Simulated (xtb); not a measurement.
# doublet C3H9N+ at 3 levels

Aim: a comparison of 3 runs (GFN2-xTB, GFN0-xTB, GFN1-xTB) of doublet C3H9N+. 

Program for the calculation: xtb 6.7.1.

11 further runs of the same task are left out: 11 set aside as unsound or not needed.

## (1) The structure to begin with

The species is C3H9N+ (13 atoms), meant as a doublet with charge +1. SMILES of the parent species: `CCNC`. The shape is that of a PBE0-D4/def2-TZVP optimisation. This is one conformer, not always the lowest. That shape belongs to the parent species and isn't relaxed for this state.

Bond lengths: C1–C2 1.514 Å, C2–N3 1.447 Å, N3–C4 1.445 Å, C1–H5 1.092 Å, C1–H6 1.092 Å, C1–H7 1.094 Å, C2–H8 1.096 Å, C2–H9 1.106 Å, N3–H10 1.013 Å, C4–H11 1.092 Å, C4–H12 1.104 Å, C4–H13 1.094 Å. Some angles: C1–C2–N3 111.2°, C2–N3–C4 113.2°, C1–C2–H8 109.7°, C1–C2–H9 109.7°, N3–C2–H8 107.7°, N3–C2–H9 112.3°, C2–C1–H5 110.6°, C2–C1–H6 111.0°, C2–C1–H7 111.0°, C2–N3–H10 109.3°.

## (2) Energy and forces at GFN2-xTB (run 1)

Contents of .CHRG:

```
1
```

Contents of .UHF:

```
1
```

Contents of coord:

```
$coord angs
    -0.8411000     1.6363000    -0.2846000  C
    -0.5687000     0.2340000     0.2155000  C
     0.6116000    -0.3244000    -0.4083000  N
     0.9463000    -1.6404000     0.0845000  C
    -0.9570000     1.6408000    -1.3702000  H
    -1.7497000     2.0420000     0.1650000  H
    -0.0175000     2.3108000    -0.0306000  H
    -1.4155000    -0.4173000    -0.0304000  H
    -0.4972000     0.2390000     1.3191000  H
     1.3935000     0.3045000    -0.2703000  H
     1.8734000    -1.9862000    -0.3768000  H
     1.0644000    -1.6935000     1.1805000  H
     0.1575000    -2.3456000    -0.1933000  H
$end
```

The run is started by

```console
xtb coord --grad --json --gfn2 > out.txt
```

Log:

```text
* xtb version 6.7.1
[...]
          :  # basis functions                  25          :
[...]
          :  # electrons                        25          :
[...]
          :  Hamiltonian                  GFN2-xTB          :
[...]
          :  net charge                          1          :
          :  unpaired electrons                  1          :
[...]
   *** convergence criteria satisfied after 11 iterations ***
[...]
         ::                     SUMMARY                     ::
         :::::::::::::::::::::::::::::::::::::::::::::::::::::
         :: total energy             -13.430835436100 Eh    ::
         :: gradient norm              0.075853061468 Eh/a0 ::
         :: HOMO-LUMO gap             11.553818948038 eV    ::
         ::.................................................::
         :: SCC energy               -13.616555248509 Eh    ::
         :: -> isotropic ES            0.097232894216 Eh    ::
         :: -> anisotropic ES         -0.011135451862 Eh    ::
         :: -> anisotropic XC          0.011744771873 Eh    ::
         :: -> dispersion             -0.004286708741 Eh    ::
         :: repulsion energy           0.185719812409 Eh    ::
         :: add. restraining           0.000000000000 Eh    ::
         :: total charge               1.000000000000 e     ::
         :::::::::::::::::::::::::::::::::::::::::::::::::::::
[...]
        13        1.0000           -0.6117675             -16.6470 (HOMO)
        14                         -0.1871725              -5.0932 (LUMO)
[...]
     #   Z          covCN         q      C6AA      α(0)
     1   6 C        3.752    -0.138    23.220     6.872
     2   6 C        3.743    -0.022    21.034     6.543
     3   7 N        2.678    -0.033    21.894     6.949
     4   6 C        3.693    -0.089    22.390     6.771
     5   1 H        0.924     0.127     1.555     1.950
     6   1 H        0.924     0.104     1.746     2.066
     7   1 H        0.924     0.100     1.788     2.091
     8   1 H        0.924     0.146     1.417     1.862
     9   1 H        0.922     0.169     1.270     1.763
    10   1 H        0.860     0.233     0.953     1.529
    11   1 H        0.924     0.123     1.587     1.970
    12   1 H        0.923     0.148     1.409     1.856
    13   1 H        0.924     0.132     1.520     1.928
[...]
     #   Z sym  total        # sym  WBO       # sym  WBO       # sym  WBO
 ---------------------------------------------------------------------------
     1   6 C    3.976 --     2 C    1.040     6 H    0.972     7 H    0.951
                             5 H    0.916
     2   6 C    3.954 --     3 N    1.117     1 C    1.040     8 H    0.900
                             9 H    0.833
     3   7 N    3.408 --     2 C    1.117     4 C    1.101    10 H    0.917
     4   6 C    3.943 --     3 N    1.101    11 H    0.964    13 H    0.938
                            12 H    0.873
     5   1 H    0.982 --     1 C    0.916
     6   1 H    0.989 --     1 C    0.972
     7   1 H    0.990 --     1 C    0.951
     8   1 H    0.977 --     2 C    0.900
     9   1 H    0.958 --     2 C    0.833
    10   1 H    0.946 --     3 N    0.917
[...]
molecular dipole:
                 x           y           z       tot (Debye)
 q only:        0.302      -0.332       0.261
   full:        0.409      -0.331       0.432       1.731
molecular quadrupole (traceless):
[...]
          | TOTAL ENERGY              -13.430835436100 Eh   |
          | GRADIENT NORM               0.075853061468 Eh/α |
          | HOMO-LUMO GAP              11.553818948038 eV   |
           -------------------------------------------------
[...]
```

Standard error:

```text
normal termination of xtb
```

It took 0.038 s on 1 thread of Intel Xeon Platinum 8559C (Emerald Rapids), shared host.

## (3) Energy and forces at GFN0-xTB (run 2)

Contents of in.coord:

```
$coord angs
    -0.8411000     1.6363000    -0.2846000  C
    -0.5687000     0.2340000     0.2155000  C
     0.6116000    -0.3244000    -0.4083000  N
     0.9463000    -1.6404000     0.0845000  C
    -0.9570000     1.6408000    -1.3702000  H
    -1.7497000     2.0420000     0.1650000  H
    -0.0175000     2.3108000    -0.0306000  H
    -1.4155000    -0.4173000    -0.0304000  H
    -0.4972000     0.2390000     1.3191000  H
     1.3935000     0.3045000    -0.2703000  H
     1.8734000    -1.9862000    -0.3768000  H
     1.0644000    -1.6935000     1.1805000  H
     0.1575000    -2.3456000    -0.1933000  H
$end
```

The run is started by

```console
xtb in.coord --chrg 1 --uhf 1 --grad --gfn 0 --parallel 1 > xtb.out 2> xtb.err
```

Log (excerpt; [...] marks lines left out):

```text
* xtb version 6.7.1
[...]
          :  # basis functions                  34          :
[...]
          :  # electrons                        25          :
[...]
 Zeroth order Hamiltonian       ...        0 min,  0.000 sec ( 10.395%)
[...]
         ::                     SUMMARY                     ::
         :::::::::::::::::::::::::::::::::::::::::::::::::::::
         :: total energy             -12.545858695444 Eh    ::
         :: gradient norm              0.086146436936 Eh/a0 ::
         :: HOMO-LUMO gap              7.189975873283 eV    ::
         ::.................................................::
         :: H0 energy                -14.024399433477 Eh    ::
         :: repulsion energy           0.201439765355 Eh    ::
         :: electrostat energy         1.304753345914 Eh    ::
         :: -> Gsolv                   0.000000000000 Eh    ::
         ::    -> Gsasa                0.000000000000 Eh    ::
         ::    -> Gshift               0.000000000000 Eh    ::
         :: dispersion energy         -0.002222769712 Eh    ::
         :: short-range corr.         -0.025429603523 Eh    ::
         :: add. restraining           0.000000000000 Eh    ::
         :: total charge               1.000000000000 e     ::
         :::::::::::::::::::::::::::::::::::::::::::::::::::::
[...]
        13        1.0000           -0.4294491             -11.6859 (HOMO)
        14                         -0.1652224              -4.4959 (LUMO)
[...]
          | TOTAL ENERGY              -12.545858695444 Eh   |
          | GRADIENT NORM               0.086146436936 Eh/α |
          | HOMO-LUMO GAP               7.189975873283 eV   |
           -------------------------------------------------
[...]
```

Standard error:

```text
normal termination of xtb
```

Run time: 0.038 s. Hardware: 1 thread of Intel Xeon Platinum 8559C (Emerald Rapids), shared host.

## (4) Energy and forces at GFN1-xTB (run 3)

Contents of struc.tmol:

```
$coord
     -1.589448643423      3.092158857725     -0.537816055068  c
     -1.074687247075      0.442195913162      0.407235979857  c
      1.155756497821     -0.613027154829     -0.771575176685  n
      1.788247831733     -3.099906734836      0.159681857531  c
     -1.808467901267      3.100662625286     -2.589302735962  h
     -3.306453800258      3.858820746486      0.311804810563  h
     -0.033070207181      4.366779128785     -0.057825619414  h
     -2.674907329408     -0.788582711806     -0.057447674189  h
     -0.939571829164      0.451644543786      2.492737730994  h
      2.633333354666      0.575421604949     -0.510792971486  h
      3.540212921874     -3.753374028732     -0.712048803759  h
      2.011424487052     -3.200251192054      2.230821690121  h
      0.297631864629     -4.432541597922     -0.365284059890  h
$end
```

The run is started by

```console
xtb --gfn 1 --grad -c 1 -u 1 -- struc.tmol > out.txt
```

Log:

```text
* xtb version 6.7.1
[...]
          :  # basis functions                  34          :
[...]
          :  # electrons                        25          :
[...]
          :  Hamiltonian                  GFN1-xTB          :
[...]
          :  net charge                          1          :
          :  unpaired electrons                  1          :
[...]
   *** convergence criteria satisfied after 11 iterations ***
[...]
         ::                     SUMMARY                     ::
         :::::::::::::::::::::::::::::::::::::::::::::::::::::
         :: total energy             -13.861101927233 Eh    ::
         :: gradient norm              0.076909519501 Eh/a0 ::
         :: HOMO-LUMO gap              8.565197260979 eV    ::
         ::.................................................::
         :: SCC energy               -14.037653163127 Eh    ::
         :: -> electrostatic           0.115221097692 Eh    ::
         :: repulsion energy           0.180015089430 Eh    ::
         :: dispersion energy         -0.003463853537 Eh    ::
         :: halogen bond corr.         0.000000000000 Eh    ::
         :: add. restraining           0.000000000000 Eh    ::
         :: total charge               1.000000000143 e     ::
         :::::::::::::::::::::::::::::::::::::::::::::::::::::
[...]
        13        1.0000           -0.6616322             -18.0039 (HOMO)
        14                         -0.3468669              -9.4387 (LUMO)
[...]
     #   Z sym  total        # sym  WBO       # sym  WBO       # sym  WBO
 ---------------------------------------------------------------------------
     1   6 c    3.980 --     2 c    1.021     6 h    0.976     7 h    0.967
                             5 h    0.942
     2   6 c    3.924 --     3 n    1.061     1 c    1.021     8 h    0.929
                             9 h    0.860
     3   7 n    3.245 --     2 c    1.061     4 c    1.039    10 h    0.900
     4   6 c    3.922 --     3 n    1.039    11 h    0.970    13 h    0.953
                            12 h    0.897
     5   1 h    0.991 --     1 c    0.942
     6   1 h    0.991 --     1 c    0.976
     7   1 h    0.993 --     1 c    0.967
     8   1 h    0.993 --     2 c    0.929
     9   1 h    0.977 --     2 c    0.860
    10   1 h    0.933 --     3 n    0.900
[...]
          | TOTAL ENERGY              -13.861101927233 Eh   |
          | GRADIENT NORM               0.076909519501 Eh/α |
          | HOMO-LUMO GAP               8.565197260979 eV   |
           -------------------------------------------------
[...]
```

Standard error:

```text
normal termination of xtb
```

It took 0.043 s on 1 thread of Intel Xeon Platinum 8559C (Emerald Rapids), shared host.

## (5) The series

| run | level | energy (Eh) | HOMO energy (eV) | LUMO energy (eV) | dispersion energy (kJ/mol) | wall time |
| --- | --- | --- | --- | --- | --- | --- |
| 1 | GFN2-xTB | -13.430835 | -16.65 | -5.09 | -11.25 | 0.038 s |
| 2 | GFN0-xTB | -12.545859 | -11.69 | -4.50 | -5.84 | 0.038 s |
| 3 | GFN1-xTB | -13.861102 | -18.00 | -9.44 | -9.09 | 0.043 s |

## (6) Results

| quantity | value |
| --- | --- |
| run 3: total energy | -13.86110 Eh |
| run 3: HOMO energy (partly filled) | -18.00 eV |
| run 3: LUMO energy | -9.44 eV |
| run 3: dispersion energy | -9.09 kJ/mol |
| run 3: largest force on an atom | 3.262 eV/Å |

**Reading.** Force-field and semi-empirical energies have zeros of their own, so their totals don't compare. All runs together took 0.12 s, the longest 0.043 s.
